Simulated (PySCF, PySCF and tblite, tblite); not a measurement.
**C₃H₄OS: a path driven as rotation about a bond, and NMR exchange**

Aim: the barrier and rate of rotation about a bond in C₃H₄OS (`O=C/C=C\S`), and what it does to NMR lines.

Programs: PySCF 2.14.0 with density-fitted response routines of our own, and tblite 0.8.0. All values are computed, except where a source is named. Atoms count from 0 throughout.

## (1) The molecule as given

9 atoms, charge 0, multiplicity 1; geometry from: force field or distance geometry start.

Bonds of the start (Å): C1–C2 1.49, C1–H5 1.10, C2–C3 1.33, C2–H6 1.10, C3–H7 1.09, C3–S4 1.74, O0–C1 1.24, S4–H8 1.35.

## (2) GFN2-xTB relaxation, start minimum

Job settings and geometry (Å):

```
{"job": {"xc": "GFN2-xTB", "basis": "xTB", "kind": "relax"}, "charge": 0, "multiplicity": 1}
O     -0.192900    -1.653600    -0.833700
C     -0.838800    -0.599400    -0.858100
C     -0.459700     0.609300    -0.077500
C      0.579900     0.781600     0.727200
S      1.788400    -0.402200     1.117200
H     -1.753200    -0.495200    -1.458300
H     -1.153600     1.445600    -0.228500
H      0.710500     1.741600     1.229400
H      1.332900    -1.421800     0.357200
```

Launch:

```
$ OMP_NUM_THREADS=1 python ens_run.py task.json out
```

The driver reads the study from task.json and runs its stages one after another.

The program printed:

```text
step      E/eV     max force
  0    -427.74289    2.556
  1    -427.79175    1.556
  2    -427.82499    0.497
  3    -427.83398    0.391
  4    -427.84237    0.276
  5    -427.84791    0.195
  6    -427.85036    0.179
  7    -427.85402    0.177
  8    -427.85636    0.157
  9    -427.85973    0.223
 10    -427.86376    0.248
 11    -427.86824    0.207
 12    -427.87133    0.121
 13    -427.87273    0.098
 14    -427.87339    0.079
 15    -427.87390    0.051
 16    -427.87411    0.034
 17    -427.87418    0.027
 18    -427.87422    0.022
 19    -427.87425    0.016
 20    -427.87427    0.010
 21    -427.87427    0.007
 22    -427.87428    0.008
 23    -427.87428    0.005
 24    -427.87428    0.004
 25    -427.87429    0.003
```

Gain 0.131 eV; displacement 0.08 Å root mean square.

## (3) Relaxed scan, rotation

Job settings and geometry (Å):

```
{"job": {"xc": "GFN2-xTB", "basis": "xTB", "coordinate": [["t", [0, 1, 2, 3], 0.25], ["t", [0, 1, 2, 6], 0.25], ["t", [5, 1, 2, 3], 0.25], ["t", [5, 1, 2, 6], 0.25]], "kind": "drive"}, "charge": 0, "multiplicity": 1}
O     -0.135571    -1.631483    -0.780590
C     -0.784589    -0.592221    -0.812085
C     -0.483247     0.612838    -0.095918
C      0.580682     0.767527     0.730620
S      1.763062    -0.419527     1.083859
H     -1.690437    -0.542201    -1.438024
H     -1.157065     1.444518    -0.232561
H      0.746957     1.705866     1.240521
H      1.173770    -1.339323     0.278999
```

The program printed:

```text
point  coordinate     E/eV
  0    104.300     -427.84031
  1    118.800     -427.74505
  2    133.700     -427.61279
  3    149.000     -427.48623
  4    164.400     -427.39675
  5    179.800     -427.35749
  6    195.200     -427.37220
  7    210.500     -427.42833
  8    225.600     -427.50122
  9    240.400     -427.56835
 10    255.200     -427.61249
 11    269.900     -427.62775
```

The highest point is number 5, 11.1 kcal/mol above the first.

## (4) Nudged elastic band, leg 1

The job, as its differences from that of step 3:

```diff
@@ -1,2 +1,2 @@
-{"job": {"xc": "GFN2-xTB", "basis": "xTB", "coordinate": [["t", [0, 1, 2, 3], 0.25], ["t", [0, 1, 2, 6], 0.25], ["t", [5, 1, 2, 3], 0.25], ["t", [5, 1, 2, 6], 0.25]], "kind": "drive"}, "charge": 0, "multiplicity": 1}
+{"job": {"xc": "GFN2-xTB", "basis": "xTB", "kind": "neb"}, "charge": 0, "multiplicity": 1}
 O     -0.135571    -1.631483    -0.780590
```

The program printed:

```text
image   E - E0 / eV
  0       0.0000
  1       0.1677
  2       0.4229
  3       0.5181
  4       0.4147
  5       0.2897
  6       0.2464
```

The highest point is number 3, 11.9 kcal/mol above the first.

## (5) Saddle search, leg 1

Job settings and geometry (Å):

```
{"job": {"xc": "GFN2-xTB", "basis": "xTB", "kind": "saddle"}, "charge": 0, "multiplicity": 1}
O     -1.375350    -1.668985    -0.410984
C     -0.841046    -0.656290    -0.761475
C     -0.581471     0.539732     0.076045
C      0.564635     0.817218     0.683799
S      1.992940    -0.194717     0.701900
H     -0.499932    -0.524494    -1.813441
H     -1.414110     1.225981     0.146824
H      0.715278     1.726699     1.243302
H      1.439056    -1.265144     0.134030
```

The program printed:

```text
step      E/eV     max force
  0    -427.35620   0.0540
  1    -427.35656   0.0600
  2    -427.35664   0.0078
  3    -427.35665   0.0017
lowest wavenumbers (cm-1): -194.3 139.4 231.0 309.7 454.2 538.4
```

Point group C1; 1 imaginary mode, 194i cm⁻¹, carried by H5, O0, C1. Steps downhill from it reached both ends.

## (6) Shieldings, start: PBE0/pcSseg-1

Job settings and geometry (Å):

```
{"job": {"kind": "nmr", "xc": "PBE0", "basis": "pcSseg-1", "pop": false}, "charge": 0, "multiplicity": 1}
O     -0.135571    -1.631483    -0.780590
C     -0.784589    -0.592221    -0.812085
C     -0.483247     0.612838    -0.095918
C      0.580682     0.767527     0.730620
S      1.763062    -0.419527     1.083859
H     -1.690437    -0.542201    -1.438024
H     -1.157065     1.444518    -0.232561
H      0.746957     1.705866     1.240521
H      1.173770    -1.339323     0.278999
```

The program printed:

```text
coarse grid: 8448 points
cycle   1  E = -589.5715483826  dE =  7.866e-01  |g| = 7.072e-01  |ddm| = 2.825e+00
cycle   2  E = -589.1597761565  dE =  4.118e-01  |g| = 1.566e+00  |ddm| = 2.018e+00
cycle   3  E = -589.6675810622  dE = -5.078e-01  |g| = 1.263e-01  |ddm| = 1.619e+00
cycle   4  E = -589.6710573491  dE = -3.476e-03  |g| = 6.257e-02  |ddm| = 1.829e-01
cycle   5  E = -589.6720079899  dE = -9.506e-04  |g| = 1.670e-02  |ddm| = 6.689e-02
cycle   6  E = -589.6720712972  dE = -6.331e-05  |g| = 6.113e-03  |ddm| = 1.985e-02
cycle   7  E = -589.6720796337  dE = -8.337e-06  |g| = 1.878e-03  |ddm| = 5.203e-03
final grid: 78072 points
cycle   8  E = -589.7139315985  dE =  6.196e-07  |g| = 1.344e-02  |ddm| = 2.126e-02
cycle   9  E = -589.7138209206  dE =  1.107e-04  |g| = 2.692e-02  |ddm| = 3.018e-02
cycle  10  E = -589.7139668078  dE = -1.459e-04  |g| = 1.988e-03  |ddm| = 2.172e-02
cycle  11  E = -589.7139676455  dE = -8.377e-07  |g| = 4.143e-04  |ddm| = 2.235e-03
cycle  12  E = -589.7139676995  dE = -5.398e-08  |g| = 1.066e-04  |ddm| = 6.479e-04
cycle  13  E = -589.7139677018  dE = -2.295e-09  |g| = 5.535e-05  |ddm| = 1.166e-04
cycle  14  E = -589.7139677026  dE = -8.140e-10  |g| = 8.844e-06  |ddm| = 5.999e-05
converged SCF energy = -589.7139677026

GIAO shielding tensors (ppm)
atom      isotropic    diamagn.    paramagn.     s11        s22        s33       span
  0 O     -234.714     401.533    -636.247   -714.408   -339.404    349.670   1064.078
  1 C      -10.250     246.077    -256.327    -95.817    -31.526     96.591    192.408
  2 C       65.925     258.565    -192.640    -47.877     81.120    164.531    212.408
  3 C       19.777     257.658    -237.881    -98.289     -0.209    157.829    256.118
  4 S      490.935    1056.164    -565.229    128.959    637.946    705.902    576.943
  5 H       21.896      27.640      -5.744     19.180     22.626     23.883      4.703
  6 H       25.421      31.970      -6.549     22.351     25.088     28.823      6.472
  7 H       24.069      30.145      -6.075     21.678     22.045     28.485      6.807
  8 H       18.358      26.814      -8.456      6.718     16.022     32.334     25.616
```

Wall time 6.1 s (1 thread of AMD EPYC 7R43, shared host); peak memory 0.51 GiB.

Key values: HOMO -7.10 eV, LUMO -2.14 eV; dipole 2.43 D.

## (7) Shieldings, saddle of leg 1: PBE0/pcSseg-1

Job settings and geometry (Å):

```
{"job": {"kind": "nmr", "xc": "PBE0", "basis": "pcSseg-1", "pop": false}, "charge": 0, "multiplicity": 1}
O     -1.354491    -1.672500    -0.385519
C     -0.842598    -0.656315    -0.760569
C     -0.576432     0.546517     0.065162
C      0.561066     0.811820     0.694005
S      1.982769    -0.207821     0.735980
H     -0.533217    -0.531918    -1.823055
H     -1.402859     1.241895     0.120999
H      0.709602     1.719615     1.256995
H      1.456160    -1.251294     0.096003
```

The program printed:

```text
coarse grid: 8448 points
cycle   1  E = -589.5362388139  dE =  7.642e-01  |g| = 7.401e-01  |ddm| = 2.832e+00
cycle   2  E = -589.1726614941  dE =  3.636e-01  |g| = 1.555e+00  |ddm| = 1.883e+00
cycle   3  E = -589.6453412294  dE = -4.727e-01  |g| = 1.116e-01  |ddm| = 1.446e+00
cycle   4  E = -589.6474362772  dE = -2.095e-03  |g| = 6.876e-02  |ddm| = 1.518e-01
cycle   5  E = -589.6485258208  dE = -1.090e-03  |g| = 2.076e-02  |ddm| = 7.562e-02
cycle   6  E = -589.6486333843  dE = -1.076e-04  |g| = 5.786e-03  |ddm| = 2.400e-02
cycle   7  E = -589.6486402957  dE = -6.911e-06  |g| = 2.209e-03  |ddm| = 5.986e-03
final grid: 78072 points
cycle   8  E = -589.6917254408  dE =  3.373e-06  |g| = 1.371e-02  |ddm| = 2.272e-02
cycle   9  E = -589.6916274704  dE =  9.797e-05  |g| = 2.610e-02  |ddm| = 2.899e-02
cycle  10  E = -589.6917627691  dE = -1.353e-04  |g| = 2.529e-03  |ddm| = 1.965e-02
cycle  11  E = -589.6917640871  dE = -1.318e-06  |g| = 3.058e-04  |ddm| = 2.082e-03
cycle  12  E = -589.6917641089  dE = -2.175e-08  |g| = 1.287e-04  |ddm| = 4.258e-04
cycle  13  E = -589.6917641128  dE = -3.968e-09  |g| = 4.386e-05  |ddm| = 1.602e-04
cycle  14  E = -589.6917641133  dE = -5.200e-10  |g| = 8.724e-06  |ddm| = 5.050e-05
converged SCF energy = -589.6917641133

GIAO shielding tensors (ppm)
atom      isotropic    diamagn.    paramagn.     s11        s22        s33       span
  0 O     -441.818     398.038    -839.855  -1203.725   -491.414    369.686   1573.411
  1 C      -17.919     248.250    -266.168   -107.795    -40.471     94.510    202.304
  2 C       55.286     259.823    -204.537    -40.352     75.637    130.572    170.924
  3 C       55.833     257.310    -201.477    -48.777     54.001    162.275    211.053
  4 S      535.459    1055.421    -519.961    333.567    531.185    741.627    408.060
  5 H       21.118      28.230      -7.113     19.079     20.242     24.032      4.953
  6 H       25.734      30.746      -5.012     22.919     25.825     28.458      5.538
  7 H       25.652      30.259      -4.607     23.541     25.285     28.131      4.590
  8 H       28.180      29.973      -1.793     21.556     27.800     35.184     13.628
```

It took 5.7 s on 1 thread of AMD EPYC 7R43, shared host; peak memory 0.52 GiB.

In short: HOMO -6.98 eV, LUMO -1.32 eV; dipole 2.16 D.

## (8) Shieldings, end: PBE0/pcSseg-1

Job settings and geometry (Å):

```
{"job": {"kind": "nmr", "xc": "PBE0", "basis": "pcSseg-1", "pop": false}, "charge": 0, "multiplicity": 1}
O     -1.994449    -1.007754    -1.095952
C     -0.903748    -0.711717    -0.672209
C     -0.622552     0.440436     0.157903
C      0.571029     0.805297     0.653760
S      2.119158     0.052736     0.481355
H     -0.022015    -1.345400    -0.915563
H     -1.479670     1.057994     0.389449
H      0.656360     1.693784     1.263419
H      1.743823    -0.977194    -0.279267
```

The program printed:

```text
coarse grid: 8448 points
cycle   1  E = -589.5354798410  dE =  7.916e-01  |g| = 7.657e-01  |ddm| = 2.868e+00
cycle   2  E = -588.9097204156  dE =  6.258e-01  |g| = 1.842e+00  |ddm| = 3.099e+00
cycle   3  E = -589.6586299805  dE = -7.489e-01  |g| = 1.074e-01  |ddm| = 2.560e+00
cycle   4  E = -589.6601592795  dE = -1.529e-03  |g| = 8.697e-02  |ddm| = 1.986e-01
cycle   5  E = -589.6620436640  dE = -1.884e-03  |g| = 2.236e-02  |ddm| = 9.219e-02
cycle   6  E = -589.6621473443  dE = -1.037e-04  |g| = 8.629e-03  |ddm| = 2.370e-02
cycle   7  E = -589.6621635271  dE = -1.618e-05  |g| = 3.128e-03  |ddm| = 9.678e-03
cycle   8  E = -589.6621655181  dE = -1.991e-06  |g| = 1.144e-03  |ddm| = 4.082e-03
final grid: 78072 points
cycle   9  E = -589.7047768336  dE = -1.114e-06  |g| = 1.175e-02  |ddm| = 2.045e-02
cycle  10  E = -589.7046876030  dE =  8.923e-05  |g| = 2.416e-02  |ddm| = 2.893e-02
cycle  11  E = -589.7048038353  dE = -1.162e-04  |g| = 1.632e-03  |ddm| = 2.148e-02
cycle  12  E = -589.7048044184  dE = -5.831e-07  |g| = 2.582e-04  |ddm| = 1.896e-03
cycle  13  E = -589.7048044383  dE = -1.988e-08  |g| = 7.323e-05  |ddm| = 4.368e-04
cycle  14  E = -589.7048044395  dE = -1.152e-09  |g| = 3.101e-05  |ddm| = 7.745e-05
cycle  15  E = -589.7048044397  dE = -2.202e-10  |g| = 1.081e-05  |ddm| = 3.540e-05
converged SCF energy = -589.7048044397

GIAO shielding tensors (ppm)
atom      isotropic    diamagn.    paramagn.     s11        s22        s33       span
  0 O     -348.868     396.800    -745.668  -1014.917   -420.779    389.093   1404.010
  1 C        0.951     248.720    -247.769    -97.267     -3.344    103.466    200.733
  2 C       58.538     255.233    -196.694    -34.015     56.575    153.055    187.070
  3 C       34.401     259.372    -224.971    -87.947     34.351    156.800    244.747
  4 S      547.250    1055.140    -507.891    297.557    631.027    713.165    415.608
  5 H       21.183      30.214      -9.032     17.851     21.119     24.580      6.729
  6 H       25.697      31.223      -5.526     23.455     24.576     29.061      5.607
  7 H       24.634      30.112      -5.478     22.282     22.446     29.173      6.891
  8 H       25.896      29.610      -3.714     18.359     25.144     34.186     15.827
```

Wall time 5.7 s (1 thread of AMD EPYC 7R43, shared host); peak memory 0.51 GiB.

In short: HOMO -7.30 eV, LUMO -2.02 eV; dipole 2.85 D.

## (9) Barriers, rates and exchange

Job settings and geometry (Å):

```
{"job": {"smiles": "O=CC=CS", "charge": 0, "mult": 1, "motion": "rotation", "what": "diene or enone", "atoms": [1, 2], "drives": [{"terms": [["t", [0, 1, 2, 3], 0.25], ["t", [0, 1, 2, 6], 0.25], ["t", [5, 1, 2, 3], 0.25], ["t", [5, 1, 2, 6], 0.25]], "by": 180, "n": 12}], "study": "path", "level": {"kind": "nmr", "xc": "PBE0", "basis": "pcSseg-1"}, "fields": [60, 200, 900], "first": 2, "seed": 443, "kind": "path"}, "charge": 0, "multiplicity": 1}
O     -0.135571    -1.631483    -0.780590
C     -0.784589    -0.592221    -0.812085
C     -0.483247     0.612838    -0.095918
C      0.580682     0.767527     0.730620
S      1.763062    -0.419527     1.083859
H     -1.690437    -0.542201    -1.438024
H     -1.157065     1.444518    -0.232561
H      0.746957     1.705866     1.240521
H      1.173770    -1.339323     0.278999
```

The program printed:

```text
stationary points (kcal/mol above the start)
  n  kind          group   xTB      DFT    lowest mode
  0  minimum      Cs       0.00     0.00     210.6
  1  saddle       C1      11.94    14.03    -194.3
  2  minimum      Cs       5.68     5.92     117.8

GFN2-xTB energies: T/K, barrier G, reaction G (kcal/mol), k forward, k back (1/s)
 150.00    10.76     5.05    0.00131   2.98e+04
 200.00    10.71     4.94       16.6   4.17e+06
 250.00    10.66     4.82   5.04e+03   8.27e+07
 298.15    10.61     4.70   2.08e+05   5.77e+08
 350.00    10.56     4.55   3.72e+06    2.6e+09
 400.00    10.52     4.41   2.99e+07   7.71e+09
 500.00    10.45     4.13   5.64e+08   3.59e+10

PBE0/pcSseg-1 + D3(BJ) energies: T/K, barrier G, reaction G (kcal/mol), k forward, k back (1/s)
 150.00    12.85     5.29   1.18e-06       59.4
 200.00    12.80     5.18      0.086   3.93e+04
 250.00    12.75     5.06       74.9   1.98e+06
 298.15    12.70     4.93   6.11e+03   2.53e+07
 350.00    12.65     4.79   1.84e+05   1.81e+08
 400.00    12.61     4.65   2.16e+06   7.49e+08
 500.00    12.54     4.36   6.87e+07   5.55e+09
```

Barriers by level (kcal/mol; entropies in cal/(mol K)). Zero-point and thermal terms come from xTB in every row. ΔG‡ leaves symmetry out; the rate counts equivalent paths (a factor of 2); effective ΔG‡, where given, is the barrier that would give that rate by Eyring's equation alone:

| level | ΔE‡ | with zero-point | ΔH‡ | ΔS‡ | ΔG‡ (298 K) | ΔE of reaction | k at 298 K (1/s) | effective ΔG‡ |
| --- | --- | --- | --- | --- | --- | --- | --- | --- |
| GFN2-xTB | 11.94 | 10.87 | 10.95 | 1.1 | 10.61 | 5.68 | 2.1e+05 | 10.20 |
| PBE0/pcSseg-1 + D3(BJ) | 14.03 | 12.96 | 13.04 | 1.1 | 12.70 | 5.92 | 6.1e+03 | 12.29 |

Sites that the driver pairs across this motion, and where their lines would merge (no couplings; faster rotations or exchange between molecules can average them sooner):

| nucleus | sites: shielding (ppm) | proton frequency (MHz) | spread (Hz) | coalescence (K) | lines at 298 K |
| --- | --- | --- | --- | --- | --- |
| 17O | O0: -234.7; O0 (end): -348.9 | 900 | 13933 | not given | – |
| 1H | H8: 18.36; H8 (end): 25.90 | 900 | 6784 | not given | – |
| 13C | C3: 19.8; C3 (end): 34.4 | 900 | 3310 | not given | – |
| 13C | C1: -10.3; C1 (end): 1.0 | 900 | 2536 | not given | – |
| 13C | C2: 65.9; C2 (end): 58.5 | 900 | 1672 | not given | – |
| 1H | H5: 21.90; H5 (end): 21.18 | 900 | 642 | not given | – |
| 1H | H7: 24.07; H7 (end): 24.63 | 900 | 508 | not given | – |
| 1H | H6: 25.42; H6 (end): 25.70 | 900 | 249 | not given | – |

A dash: the driver gave no coalescence for this row (it judged the minor form too scarce).

Rows that set an atom against itself at the end compare its shielding in the two forms.

Lines of quadrupolar nuclei are broad, so their coalescence could hardly be seen.

## (10) Results

| quantity | value |
| --- | --- |
| barrier (PBE0/pcSseg-1 + D3(BJ)) | ΔE‡ 14.0, ΔG‡(298 K) 12.7 kcal/mol |
| barrier (GFN2-xTB) | ΔE‡ 11.9 kcal/mol |
| rate at 298 K | 6.1e+03 s⁻¹ |
| end of the path | 5.9 kcal/mol from the start |

DFT puts the top 14.0 kcal/mol above the start (xTB: 11.9); the rate from the DFT barrier is 6.1e+03 s⁻¹ at 298 K. An error of 1.4 kcal/mol changes that rate tenfold.
